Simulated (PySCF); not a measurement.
**One shape, several levels: C4H9F (SMILES CC(C)CF)**

We compute a comparison of 3 runs (HF/3-21G, HF/cc-pVDZ, PBE/STO-3G) of C4H9F. Input form: a Python script.

The calculation is run with PySCF 2.14.0.

1 further run of the same task is left out (it didn't finish).

### Step 1. The structure to begin with

C4H9F has 14 atoms, charge 0, and is taken as a singlet. SMILES: `CC(C)CF`. The coordinates come from a PBE0-D4/def2-TZVP relaxation. This is one conformer, not always the lowest.

Bond lengths: C1–C2 1.522 Å, C2–C3 1.522 Å, C2–C4 1.513 Å, C4–F5 1.388 Å, C1–H6 1.092 Å, C1–H7 1.092 Å, C1–H8 1.093 Å, C2–H9 1.099 Å, C3–H10 1.092 Å, C3–H11 1.093 Å, C3–H12 1.092 Å, C4–H13 1.095 Å, C4–H14 1.095 Å. Some angles: C1–C2–C3 111.7°, C1–C2–C4 111.3°, C3–C2–C4 111.3°, C2–C4–F5 110.8°, C1–C2–H9 108.5°, C3–C2–H9 108.6°, C4–C2–H9 105.2°, C2–C1–H6 110.6°, C2–C1–H7 110.9°, C2–C1–H8 111.5°.

### Step 2. Energy and gradient at HF/3-21G (run 1)

File geometry.xyz:

```xyz
14

C     -0.971900     0.857200     0.660800
C     -0.158900    -0.337200     0.181800
C      1.296600    -0.236700     0.615500
C     -0.274300    -0.514400    -1.316500
F      0.244100     0.585900    -1.984200
H     -0.592600     1.782100     0.220300
H     -0.915900     0.955100     1.747300
H     -2.025300     0.760800     0.384900
H     -0.590500    -1.249900     0.614700
H      1.770100     0.642200     0.172100
H      1.867300    -1.117000     0.308200
H      1.373500    -0.147700     1.701400
H      0.285300    -1.392700    -1.654600
H     -1.320500    -0.616800    -1.622700
```

File input.py:

```python
import pyscf.grad
from pyscf import gto, scf

mol = gto.M(
    atom='geometry.xyz',
    charge=0,
    verbose=3,
    basis='3-21g',
    max_memory=1860,
    spin=0,
)

mf = scf.RHF(mol)
mf.conv_tol = 1e-10
mf.kernel()
if not mf.converged:
    mf = mf.newton().run(mf.mo_coeff, mf.mo_occ)

e_tot = mf.e_tot
print(f'total energy: {e_tot:.8f} hartree')
grad = mf.Gradients().kernel()
mf.analyze()
```

The run is started by

```sh
$ OMP_NUM_THREADS=1 python input.py
```

What it wrote:

```text
converged SCF energy = -254.750748078488
total energy: -254.75074808 hartree
--------------- RHF gradients ---------------
         x                y                z
0 C     0.0061869706    -0.0140234680    -0.0038402580
1 C     0.0088475938     0.0183543849    -0.0044533069
2 C    -0.0149635531    -0.0037884474    -0.0033716059
3 C     0.0094013127     0.0192156915     0.0080586152
4 F    -0.0084720782    -0.0177506643     0.0048788411
5 H     0.0012110958     0.0060774825    -0.0008243392
6 H     0.0003725819     0.0009499097     0.0055133620
7 H    -0.0053389086     0.0000616386    -0.0013735389
8 H    -0.0031318271    -0.0065513992     0.0017969760
9 H     0.0039683670     0.0047275069    -0.0008827736
10 H     0.0033090462    -0.0041235726    -0.0015371738
11 H     0.0006855684     0.0008005364     0.0054502123
12 H     0.0062761719    -0.0055185010    -0.0048559888
13 H    -0.0083523413     0.0015689019    -0.0045590215
----------------------------------------------
**** MO energy ****
MO #1   energy= -26.1209763665797  occ= 2
MO #2   energy= -11.2442832494024  occ= 2
MO #3   energy= -11.1786569780051  occ= 2
MO #4   energy= -11.1576820698866  occ= 2
MO #5   energy= -11.1572801048614  occ= 2
MO #6   energy= -1.55737432273948  occ= 2
MO #7   energy= -1.0981906578813   occ= 2
MO #8   energy= -0.938203525622264 occ= 2
MO #9   energy= -0.935744061604342 occ= 2
MO #10  energy= -0.781379167828105 occ= 2
MO #11  energy= -0.688058771162558 occ= 2
MO #12  energy= -0.683913326234466 occ= 2
MO #13  energy= -0.636459425795536 occ= 2
MO #14  energy= -0.59805449945264  occ= 2
MO #15  energy= -0.569723084244287 occ= 2
MO #16  energy= -0.566304717071959 occ= 2
MO #17  energy= -0.533745753249137 occ= 2
MO #18  energy= -0.503680995304457 occ= 2
MO #19  energy= -0.475000924122203 occ= 2
MO #20  energy= -0.467756032630979 occ= 2
MO #21  energy= -0.461481543819509 occ= 2
MO #22  energy= 0.247203864170225  occ= 0
MO #23  energy= 0.307221111927486  occ= 0
MO #24  energy= 0.314726919426344  occ= 0
MO #25  energy= 0.317003314933399  occ= 0
MO #26  energy= 0.33672155464966   occ= 0
MO #27  energy= 0.336993426196713  occ= 0
MO #28  energy= 0.355345731281028  occ= 0
MO #29  energy= 0.367619919537635  occ= 0
MO #30  energy= 0.370991001058821  occ= 0
MO #31  energy= 0.401841921377688  occ= 0
MO #32  energy= 0.448920275675112  occ= 0
MO #33  energy= 0.458891557699693  occ= 0
MO #34  energy= 0.463378996592607  occ= 0
MO #35  energy= 0.881341824830845  occ= 0
MO #36  energy= 0.902796363672874  occ= 0
MO #37  energy= 0.905884631985086  occ= 0
MO #38  energy= 0.970060862977923  occ= 0
MO #39  energy= 0.979177427227004  occ= 0
MO #40  energy= 1.02385348602512   occ= 0
MO #41  energy= 1.10144675741878   occ= 0
MO #42  energy= 1.11387280779245   occ= 0
MO #43  energy= 1.16743272334612   occ= 0
MO #44  energy= 1.20950777425461   occ= 0
MO #45  energy= 1.2218745591415    occ= 0
MO #46  energy= 1.24999018367293   occ= 0
MO #47  energy= 1.32864142627419   occ= 0
MO #48  energy= 1.3558266462053    occ= 0
MO #49  energy= 1.36952501153779   occ= 0
MO #50  energy= 1.3778921863906    occ= 0
MO #51  energy= 1.39504407929289   occ= 0
MO #52  energy= 1.41419915822451   occ= 0
MO #53  energy= 1.42150548991864   occ= 0
MO #54  energy= 1.45648024087296   occ= 0
MO #55  energy= 1.46437796942058   occ= 0
MO #56  energy= 1.82046483415534   occ= 0
MO #57  energy= 2.17611897744301   occ= 0
MO #58  energy= 2.24659527499779   occ= 0
MO #59  energy= 2.4106180485015    occ= 0
MO #60  energy= 2.44040013110479   occ= 0
MO #61  energy= 2.49385469873768   occ= 0
MO #62  energy= 2.60661935052828   occ= 0
MO #63  energy= 4.06341470444081   occ= 0
 ** Mulliken atomic charges  **
charge of    0C =     -0.26375
charge of    1C =     -0.05877
charge of    2C =     -0.26377
charge of    3C =      0.14500
charge of    4F =     -0.33973
charge of    5H =      0.09522
charge of    6H =      0.08706
charge of    7H =      0.08316
charge of    8H =      0.08192
charge of    9H =      0.09526
charge of   10H =      0.08316
charge of   11H =      0.08708
charge of   12H =      0.08406
charge of   13H =      0.08408
Dipole moment(X, Y, Z, Debye): -0.69856, -1.49520,  1.21063
```

It took 6.3 s on 1 thread of Intel Xeon at 2.50GHz (Skylake/Cascade Lake), shared host; peak memory 0.14 GiB.

### Step 3. Energy and forces at HF/cc-pVDZ (run 2)

File calc.py:

```python
import pyscf.grad
from pyscf import gto

system = gto.Mole()
system.atom = '''
C     -0.971900     0.857200     0.660800
C     -0.158900    -0.337200     0.181800
C      1.296600    -0.236700     0.615500
C     -0.274300    -0.514400    -1.316500
F      0.244100     0.585900    -1.984200
H     -0.592600     1.782100     0.220300
H     -0.915900     0.955100     1.747300
H     -2.025300     0.760800     0.384900
H     -0.590500    -1.249900     0.614700
H      1.770100     0.642200     0.172100
H      1.867300    -1.117000     0.308200
H      1.373500    -0.147700     1.701400
H      0.285300    -1.392700    -1.654600
H     -1.320500    -0.616800    -1.622700
'''
system.basis = 'cc-pvdz'
system.max_memory = 1860
system.verbose = 3
system.build()

hf = system.RHF()
hf.conv_tol = 1e-10
hf.kernel()
if not hf.converged:
    hf = hf.newton().run(hf.mo_coeff, hf.mo_occ)

e_tot = hf.e_tot
print(f'total energy: {e_tot:.8f} hartree')
grad = hf.Gradients().kernel()
dip = hf.dip_moment()
pop, q = hf.mulliken_pop()
```

The run is started by

```sh
$ OMP_NUM_THREADS=1 python calc.py
```

What it wrote:

```text
converged SCF energy = -256.165816284755
total energy: -256.16581628 hartree
[... 8 lines left out ...]
Dipole moment(X, Y, Z, Debye): -0.67383, -1.44214,  1.15913
[... 91 lines left out ...]
pop of  9 H 1s            0.75041
pop of  9 H 2s            0.17313
pop of  9 H 2px           0.00726
pop of  9 H 2py           0.01551
pop of  9 H 2pz           0.00792
pop of  10 H 1s           0.75678
pop of  10 H 2s           0.18618
pop of  10 H 2px          0.00896
pop of  10 H 2py          0.01518
pop of  10 H 2pz          0.00642
pop of  11 H 1s           0.75612
pop of  11 H 2s           0.18334
pop of  11 H 2px          0.00439
pop of  11 H 2py          0.00552
pop of  11 H 2pz          0.02066
pop of  12 H 1s           0.77282
pop of  12 H 2s           0.17190
pop of  12 H 2px          0.00905
pop of  12 H 2py          0.01453
pop of  12 H 2pz          0.00560
pop of  13 H 1s           0.77284
pop of  13 H 2s           0.17188
pop of  13 H 2px          0.02039
pop of  13 H 2py          0.00348
pop of  13 H 2pz          0.00532
 ** Mulliken atomic charges  **
charge of    0C =     -0.00183
charge of    1C =     -0.27341
charge of    2C =     -0.00173
charge of    3C =      0.36382
charge of    4F =     -0.36156
charge of    5H =      0.04574
charge of    6H =      0.03000
charge of    7H =      0.02650
charge of    8H =      0.01803
charge of    9H =      0.04577
charge of   10H =      0.02649
charge of   11H =      0.02998
charge of   12H =      0.02611
charge of   13H =      0.02610
```

It took 46 s on 1 thread of Intel Xeon at 2.50GHz (Skylake/Cascade Lake), shared host; peak memory 0.29 GiB.

### Step 4. Energy and gradient at PBE/STO-3G (run 3)

File input.xyz:

```xyz
14
C4H9F
C     -0.971900     0.857200     0.660800
C     -0.158900    -0.337200     0.181800
C      1.296600    -0.236700     0.615500
C     -0.274300    -0.514400    -1.316500
F      0.244100     0.585900    -1.984200
H     -0.592600     1.782100     0.220300
H     -0.915900     0.955100     1.747300
H     -2.025300     0.760800     0.384900
H     -0.590500    -1.249900     0.614700
H      1.770100     0.642200     0.172100
H      1.867300    -1.117000     0.308200
H      1.373500    -0.147700     1.701400
H      0.285300    -1.392700    -1.654600
H     -1.320500    -0.616800    -1.622700
```

File calc.py:

```python
from pyscf import gto, dft

molecule = gto.Mole()
molecule.atom = 'input.xyz'
molecule.verbose = 4
molecule.charge = 0
molecule.basis = 'sto-3g'
molecule.max_memory = 1860
molecule.build()

ks = dft.RKS(molecule, xc='pbe')
ks.conv_tol = 1e-10
ks.grids.level = 5
ks.kernel()
if not ks.converged:
    ks = ks.newton().run(ks.mo_coeff, ks.mo_occ)

e_final = ks.e_tot
print('E(%s) = %.9f' % ('PBE', e_final))
grad = ks.nuc_grad_method().kernel()
ks.analyze()
```

The run is started by

```sh
$ OMP_NUM_THREADS=1 python calc.py
```

What it wrote:

```text
PySCF version 2.14.0

[... 83 lines left out ...]
converged SCF energy = -254.018573402888
[... 17 lines left out ...]
Two-electron Energy =                  284.668859016155693
[... 5 lines left out ...]
MO #2   energy= -9.76239130014134  occ= 2
[... 3 lines left out ...]
MO #6   energy= -0.966944295065006 occ= 2
[... 3 lines left out ...]
MO #10  energy= -0.460355053039688 occ= 2
[... 3 lines left out ...]
MO #14  energy= -0.304751873583977 occ= 2
[... 3 lines left out ...]
MO #18  energy= -0.25172257577469  occ= 2
[... 3 lines left out ...]
MO #22  energy= 0.265434430717699  occ= 0
[... 3 lines left out ...]
MO #26  energy= 0.39912676821453   occ= 0
[... 3 lines left out ...]
MO #30  energy= 0.457109954403765  occ= 0
[... 3 lines left out ...]
MO #34  energy= 0.489774554770797  occ= 0
[... 12 lines left out ...]
pop of  2 C 1s            1.99951
pop of  2 C 2s            1.02744
pop of  2 C 2px           1.00792
pop of  2 C 2py           1.06191
pop of  2 C 2pz           1.05590
pop of  3 C 1s            1.99957
pop of  3 C 2s            1.06330
pop of  3 C 2px           1.03710
pop of  3 C 2py           0.91912
pop of  3 C 2pz           0.98725
pop of  4 F 1s            1.99995
pop of  4 F 2s            1.90224
pop of  4 F 2px           1.86039
pop of  4 F 2py           1.52287
pop of  4 F 2pz           1.78694
pop of  5 H 1s            0.94896
pop of  6 H 1s            0.95064
pop of  7 H 1s            0.95171
pop of  8 H 1s            0.95387
pop of  9 H 1s            0.94894
pop of  10 H 1s           0.95170
pop of  11 H 1s           0.95061
pop of  12 H 1s           0.96615
pop of  13 H 1s           0.96614
 ** Mulliken atomic charges  **
charge of    0C =     -0.15266
charge of    1C =     -0.02722
charge of    2C =     -0.15268
charge of    3C =     -0.00635
charge of    4F =     -0.07240
charge of    5H =      0.05104
charge of    6H =      0.04936
charge of    7H =      0.04829
charge of    8H =      0.04613
charge of    9H =      0.05106
charge of   10H =      0.04830
charge of   11H =      0.04939
charge of   12H =      0.03385
charge of   13H =      0.03386
Dipole moment(X, Y, Z, Debye): -0.28160, -0.60511,  0.54027
```

Wall time 30 s (1 thread of Intel Xeon at 2.50GHz (Skylake/Cascade Lake), shared host); peak memory 0.41 GiB.

### Step 5. Overview of the runs

| run | level | integration grid | energy (Eh) | dipole moment (D) | HOMO energy (eV) | LUMO energy (eV) | wall time |
| --- | --- | --- | --- | --- | --- | --- | --- |
| 1 | HF/3-21G | – | -254.750748 | 2.05 | -12.56 | 6.73 | 6.3 s |
| 2 | HF/cc-pVDZ | – | -256.165816 | 1.97 | -12.72 | 4.74 | 46 s |
| 3 | PBE/STO-3G | 5 | -254.018573 | 0.86 | -2.57 | 7.22 | 30 s |

### Step 6. Outcome

| quantity | value |
| --- | --- |
| run 3: total energy | -254.01857 Eh |
| run 3: dipole moment | 0.86 D |
| run 3: HOMO energy | -2.57 eV |
| run 3: LUMO energy | 7.22 eV |
| run 3: HOMO–LUMO gap | 9.79 eV |
| run 3: largest force on an atom | 1.900 eV/Å |

The dipole moment (its size) runs from 0.86 D (PBE/STO-3G) to 2.05 D (HF/3-21G). The two ends differ in method and basis. The HOMO–LUMO gap runs from 9.79 eV (PBE/STO-3G) to 19.28 eV (HF/3-21G). In run 3 the basis is minimal, so the values are rough. All runs together took 82 s, the longest 46 s.
